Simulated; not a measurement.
This geometry of C$_{4}$H$_{8}$OS (14 atoms, charge 0, multiplicity 1) is a first-order saddle point.

All numbers below come from an electronic-structure code, RKS PBE0-D4/6-31G.

```xyz
14
Properties=species:S:1:pos:R:3
C -1.749 -1.291 -0.553
C -0.564 -1.486 0.030
C 0.466 -0.423 0.190
S 0.832 -0.161 2.073
O 0.036 0.762 -0.430
C 1.012 1.820 -0.562
H -2.468 -2.098 -0.643
H -2.017 -0.324 -0.961
H -0.286 -2.451 0.444
H 1.452 -0.749 -0.170
H -0.479 0.091 2.402
H 1.966 1.542 -0.104
H 0.630 2.712 -0.062
H 1.156 2.027 -1.626
```

(1) Which two structures does it join? (They come from a converged band through this point; their orientation in space is the band's.)

(2) How far does it lie above each of them?

## Answers

(1) No bond is made or broken. The dihedral C3–O5–C6–H12 goes from -63 to 59°. The two ends are copies of one structure, up to a mirror image or an exchange of like atoms.

Initial state:

```xyz
14
Properties=species:S:1:pos:R:3
C -1.916 -1.121 -0.310
C -0.640 -1.444 -0.089
C 0.465 -0.447 -0.007
S 1.299 -0.555 1.732
O -0.029 0.844 -0.277
C 0.974 1.862 -0.468
H -2.687 -1.883 -0.353
H -2.213 -0.090 -0.459
H -0.332 -2.475 0.061
H 1.305 -0.711 -0.665
H 0.123 -0.387 2.424
H 1.567 1.997 0.443
H 0.430 2.776 -0.701
H 1.640 1.604 -1.302
```

Final state:

```xyz
14
Properties=species:S:1:pos:R:3
C -1.733 -1.326 -0.517
C -0.562 -1.474 0.105
C 0.456 -0.395 0.226
S 0.778 -0.021 2.095
O 0.033 0.750 -0.475
C 1.032 1.778 -0.641
H -2.446 -2.142 -0.571
H -1.999 -0.387 -0.989
H -0.286 -2.412 0.581
H 1.451 -0.730 -0.099
H -0.546 0.203 2.387
H 1.904 1.392 -1.185
H 1.351 2.166 0.333
H 0.554 2.567 -1.221
```

(2) 0.084 eV above the first and 0.084 eV above the second. This is the barrier of this one path; another mechanism may lie lower. Limits of this set-up: no polarisation functions.

Time of the run: 3.3 min on 1 thread of Arm Neoverse V1, with other jobs on the host, peak memory 0.18 GiB.
